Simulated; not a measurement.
The input, for the program:

```yaml
crystal:
  periodic: [false, false, false]
  atoms:
    - {symbol: P, position_ang: [0.000000, 0.000000, 0.000000]}
    - {symbol: As, position_ang: [0.000000, 0.000000, 1.621000]}
basis:
  gaussian: {orbitals: cc-pVDZ, fitting: {mean_field: def2-universal-jkfit}}
magnetization: {spin_polarized: true, initial_magnetization: 0}
hamiltonian: {xc: {name: PBE}}
correlation: {method: ccsd, electrons: outside_noble_gas}
scf: {lower_state_search: light}
symmetry: c1
output: {forces: true}
```

```sh
$ dft run in.yaml --threads 1 --pin off --events-out ev --progress --plain --max-ram 2393MiB
```

(1) How does this run end?

Results:

(1) Refused. The input was made wrong on purpose (unknown input key), so the run isn't a sound calculation of what was asked.
```
Error: YAML parse error: error: line 12 column 1: unknown field `symmetry`, expected one of crystal, accuracy, basis, kpoints, hamiltonian, magnetization, projection, total_charge, correlation, batch, efield, external_charges, scf, relax, neb, saddle, md, ramp, phonons, dielectric, real_time, elastic, magnetic_configurations, gw, evaluate, workflow, output, checkpoint, execution
  --> <input>:12:1
   |
10 | correlation: {method: ccsd, electrons: outside_noble_gas}
11 | scf: {lower_state_search: light}
12 | symmetry: c1
   | ^ unknown field `symmetry`, expected one of crystal, accuracy, basis, kpoints, hamiltonian, magnetization, projection, total_charge, correlation, batch, efield, external_charges, scf, relax, neb, saddle, md, ramp, phonons, dielectric, real_time, elastic, magnetic_configurations, gw, evaluate, workflow, output, checkpoint, execution
13 | output: {forces: true}
   |
```

The CCSD/cc-pVDZ run behind this (2 atoms in its input) lasted 0.03 s of wall time on one thread of AMD EPYC 7B13. The host was shared, so the time is rough. The program was a development build.
